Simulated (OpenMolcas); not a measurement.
# CH3Cl (chloromethane), step by step

We compute a single-point energy (UHF/STO-3G), then the energy (CASSCF(2,2)/STO-3G), then a single-point energy (CASPT2(2,2)/STO-3G), then the energy (NEVPT2(2,2)/STO-3G), then a single-point energy (MRCI(2,2)/STO-3G) of CH3Cl (chloromethane). 

The calculation is run with OpenMolcas 26.06.

### Step 1. The structure to begin with

CH3Cl: 5 atoms, total charge 0, spin state singlet. SMILES: `CCl`. The shape was changed from the relaxed one by the stated rule. At this shape the atoms don't form one bonded unit as the SMILES string has it.

Bond lengths: C1–H3 1.087 Å, C1–H4 1.088 Å, C1–H5 1.088 Å. Angles: H3–C1–H4 110.3°, H3–C1–H5 110.3°, H4–C1–H5 110.3°. A long contact: C1–Cl2 3.103 Å.

### Step 2. A single-point energy at UHF/STO-3G (run 1)

File geom.xyz:

```xyz
5

C     -1.313628     0.235601     0.594151
Cl     1.469400    -0.290800    -0.672500
H     -1.477528    -0.489799     1.387551
H     -2.072728     0.128501    -0.177249
H     -1.326528     1.245301     0.997951
```

File step1.input:

```
&GATEWAY
BasLib=$CurrDir
Coord=geom.xyz
Basis=STO-3G
Group=NoSym
&SEWARD
&SCF
UHF
Scramble=0.25
PrOrbitals=1 1
```

The basis set STO-3G is read from a file made from the Basis Set Exchange's data (not shown).

Run with:

```
$ export MOLCAS_MEM=1860
$ pymolcas step1.input > step1.log
```

The program printed:

```text
--- Start Module: gateway ---

                                              &GATEWAY

                       available to each process: 1.9 GB of memory, 1 thread

 Basis Set     1 Label: C.STO-3G
 Basis set is read from library:.
 basistype.tbl is not found

 Basis Set     2 Label: CL.STO-3G
 Basis set is read from library:.
 basistype.tbl is not found

 Basis Set     3 Label: H.STO-3G
 Basis set is read from library:.
 basistype.tbl is not found

++    Symmetry information:
      ---------------------

                    Character Table for C1

                             E
                    a        1  x, y, xy, Rz, z, xz, Ry, yz, Rx, I
--

++    Basis set information:
      ----------------------

      Basis set label: C.STO-3G.........

      Electronic valence basis set:
      ------------------
      Associated Effective Charge   6.000000 au
      Associated Actual Charge      6.000000 au
      Nuclear Model: Point charge

      Shell  nPrim  nBasis  Cartesian Spherical Contaminant
         s       6       2        X
[... 123 lines left out ...]
      Nuclear repulsion energy =   34.53921184
[... 43 lines left out ...]
++ Convergence information
                               UHF SCF        iterations: Energy and convergence statistics
[... 31 lines left out ...]
       Convergence after  27 Iterations
[... 3 lines left out ...]
 *                                             SCF/KS-DFT Program, Final results                                             *
 *                                                       Final Results                                                       *
[... 73 lines left out ...]
      Title: Natural orbitals
[... 7 lines left out ...]
          Orbital           11        12        13        14        15        16        17
          Energy           -0.5210   -0.5210   -0.1909   -0.0880    0.7235    0.7235    0.7267
          Occ. No.          1.9986    1.9986    1.1610    0.8390    0.0014    0.0014    0.0013

--

++    Molecular properties:
      ---------------------

      Charge (e):
                      =   -0.0000
      Dipole Moment (debye):
      Origin of the operator (angstrom)=    0.6142   -0.1290   -0.2833
                   X= -4.2147E-01               Y=  7.9741E-02               Z=  1.9183E-01           Total=  4.6989E-01
      Quadrupole Moment (debye*angstrom):
      Origin of the operator (angstrom)=    0.6142   -0.1290   -0.2833
                  XX= -1.6233E+01              XY= -4.6498E-01              XZ= -1.1187E+00              YY= -1.8603E+01
                  YZ=  2.1158E-01              ZZ= -1.8182E+01
      In traceless form (debye*angstrom)
                  XX=  2.1594E+00              XY= -6.9746E-01              XZ= -1.6780E+00              YY= -1.3956E+00
                  YZ=  3.1736E-01              ZZ= -7.6385E-01
--

--- Stop Module: scf /rc=_RC_ALL_IS_WELL_ ---

.##################.
.# Happy landing! #.
.##################.

    Timing: Wall=1.40 User=1.11 System=0.22
```

Wall time 1.6 s (1 thread of AMD EPYC 9R45 (Zen 5), shared host); peak memory 0.37 GiB.

### Step 3. The energy at CASSCF(2,2)/STO-3G (run 2)

geom.xyz is that of step 2.

File step2.inp:

```
* CH3Cl CASSCF
&GATEWAY
BasLib = $CurrDir
Coord = geom.xyz
Basis = STO-3G
Group = NoSym
&SEWARD
&RASSCF
FileOrb = $CurrDir/step1.UnaOrb
Spin = 1
Nactel = 2 0 0
Inactive = 12
Ras2 = 2
OrbListing = Nothing
OrbAppear = Compact
```

The basis set STO-3G is read from a file made from the Basis Set Exchange's data (not shown).

Run with:

```
$ export MOLCAS_MEM=1860
$ pymolcas step2.inp > step2.log
```

The program printed, shortened:

```text
--- Start Module: gateway ---
[...]
      Natural orbitals and occupation numbers for root  1
[... 6 lines left out ...]
++    Final optimization conditions:
[... 13 lines left out ...]
      Final state energy(ies):
[...]
      Total electronic charge=   26.000000
      Total            charge=   -0.000000
[...]
      Dipole Moment (debye):
      Origin of the operator (angstrom)=    0.6142   -0.1290   -0.2833
                   X= -5.6172E-01               Y=  1.0627E-01               Z=  2.5566E-01           Total=  6.2624E-01
      Quadrupole Moment (debye*angstrom):
[...]
--- Stop Module: rasscf /rc=_RC_ALL_IS_WELL_ ---
[...]
```

Run time: 1.4 s. Hardware: 1 thread of AMD EPYC 9R45 (Zen 5), shared host; peak memory 0.37 GiB.

### Step 4. A single-point energy at CASPT2(2,2)/STO-3G (run 3)

geom.xyz is that of step 3.

File step3.inp:

```
* CH3Cl CASPT2

&gateway
 baslib=$CurrDir
 coord=geom.xyz
 basis=STO-3G
 group=NoSym

&seward

&rasscf
 fileorb=$CurrDir/step2.RasOrb
 spin=1
 nactel=2 0 0
 inactive=12
 ras2=2
 orblisting=Nothing
 orbappear=Compact

&caspt2
 imaginary=0.1
 frozen=6
```

The basis set STO-3G is read from a file made from the Basis Set Exchange's data (not shown).

Run with:

```
$ export MOLCAS_MEM=1860
$ pymolcas step3.inp > step3.log
```

The program printed, shortened:

```text
--- Start Module: gateway ---
[...]
      Convergence after  4 iterations
[...]
      Dipole Moment (debye):
[... 24 lines left out ...]
 ###    WARNING: User changed nr of frozen orbitals.                         ###
[... 82 lines left out ...]
  FINAL CASPT2 RESULT:
[...]
      Reference weight:           0.98321
[...]
::    CASPT2 Root  1     Total energy:   -493.66029101
[...]
--- Stop Module: caspt2 /rc=_RC_ALL_IS_WELL_ ---
[...]
```

Run time: 1.4 s. Hardware: 1 thread of AMD EPYC 9R45 (Zen 5), shared host; peak memory 0.37 GiB.

### Step 5. The energy at NEVPT2(2,2)/STO-3G (run 4)

geom.xyz is that of step 4.

File step4.input:

```
* CH3Cl NEVPT2
>>> EXPORT MOLCAS_PRINT=2
&GATEWAY
BasLib = $CurrDir
Coord = geom.xyz
Basis = STO-3G
Group = NoSym
&SEWARD
&RASSCF
FileOrb = $CurrDir/step2.RasOrb
Spin = 1
Nactel = 2 0 0
Inactive = 12
Ras2 = 2
OrbListing = Nothing
OrbAppear = Compact
&CASPT2
SC-NEVPT2
Frozen = 6
```

The basis set STO-3G is read from a file made from the Basis Set Exchange's data (not shown).

Run with:

```
$ export MOLCAS_MEM=1860
$ pymolcas step4.input > step4.log
```

The program printed, shortened:

```text
--- Start Module: gateway ---
[...]
      printout of CI-coefficients larger than  0.05 for root  1
[... 5 lines left out ...]
      Natural orbitals and occupation numbers for root  1
[... 10 lines left out ...]
      RASSCF energy for state  1                   -493.61809126
[... 13 lines left out ...]
      Von Neumann Entropy (Root   1) =  0.92801
[... 42 lines left out ...]
      Spin density orbitals for root   1 are written to the SPDORB.1 file
[...]
      Total energy:            -493.6599477403
[...]
      Reference weight:           0.98344
[...]
      E2 (Variational):          -0.0418205660
      Total energy:            -493.6599118252
[...]
      Reference weight:           0.98351
[...]
::    SC-NEVPT2 Root  1     Total energy:   -493.65991183
[...]
--- Stop Module: caspt2 /rc=_RC_ALL_IS_WELL_ ---
[...]
```

Wall time 1.4 s (1 thread of AMD EPYC 9R45 (Zen 5), shared host); peak memory 0.37 GiB.

### Step 6. A single-point energy at MRCI(2,2)/STO-3G (run 5)

geom.xyz is that of step 5.

File step5.inp:

```
&GATEWAY
BasLib=$CurrDir
Coord=geom.xyz
Basis=STO-3G
Group=NoSym
&SEWARD
&RASSCF
FileOrb=$CurrDir/step2.RasOrb
Spin=1
Nactel=2 0 0
Inactive=12
Ras2=2
OrbListing=Nothing
OrbAppear=Compact
&MOTRA
LumOrb
Frozen=6
&GUGA
Electrons=14
Spin=1
Inactive=6
Active=2
CIAll=1
&MRCI
SDCI
```

The basis set STO-3G is read from a file made from the Basis Set Exchange's data (not shown).

Run with:

```
$ export MOLCAS_MEM=1860
$ pymolcas step5.inp > step5.log
```

The program printed, shortened:

```text
--- Start Module: gateway ---
[...]
      Convergence after  4 iterations
[...]
      Dipole Moment (debye):
[... 41 lines left out ...]
      Nuclear repulsion energy =   34.53921184
[... 204 lines left out ...]
[...]
  CI State   1     Total energy:   -493.67811026     QDav:     -0.00220078     QACPF:     -0.00187655
[...]
--- Stop Module: mrci /rc=_RC_ALL_IS_WELL_ ---
[...]
```

Wall time 1.6 s (1 thread of AMD EPYC 9R45 (Zen 5), shared host); peak memory 0.36 GiB.

### Step 7. Results

```
                                                 quantity          value
                          run 1, UHF/STO-3G: total energy  -493.61554 Eh
                         run 1, UHF/STO-3G: dipole moment         0.47 D
                           run 1, UHF/STO-3G: HOMO energy      -10.91 eV
                           run 1, UHF/STO-3G: LUMO energy        1.87 eV
                         run 1, UHF/STO-3G: HOMO–LUMO gap       12.78 eV
                                  run 1, UHF/STO-3G: ⟨S²⟩          0.982
                  run 2, CASSCF(2,2)/STO-3G: total energy  -493.61809 Eh
run 2, CASSCF(2,2)/STO-3G: dipole moment (CASSCF density)         0.63 D
                  run 3, CASPT2(2,2)/STO-3G: total energy  -493.66029 Eh
run 3, CASPT2(2,2)/STO-3G: dipole moment (CASSCF density)         0.63 D
                  run 4, NEVPT2(2,2)/STO-3G: total energy  -493.65991 Eh
run 4, NEVPT2(2,2)/STO-3G: dipole moment (CASSCF density)         0.63 D
                    run 5, MRCI(2,2)/STO-3G: total energy  -493.67811 Eh
  run 5, MRCI(2,2)/STO-3G: dipole moment (CASSCF density)         0.63 D
```

In words: ⟨S²⟩ (run 1, UHF/STO-3G) is 0.98 where a pure singlet has 0.00: the reference is spin-contaminated. Mulliken charges (run 1, UHF/STO-3G) run from -0.16 on C1 to +0.05 on H3; they depend strongly on the basis. Mulliken charges (run 2, CASSCF(2,2)/STO-3G) run from -0.15 on C1 to +0.06 on H3.
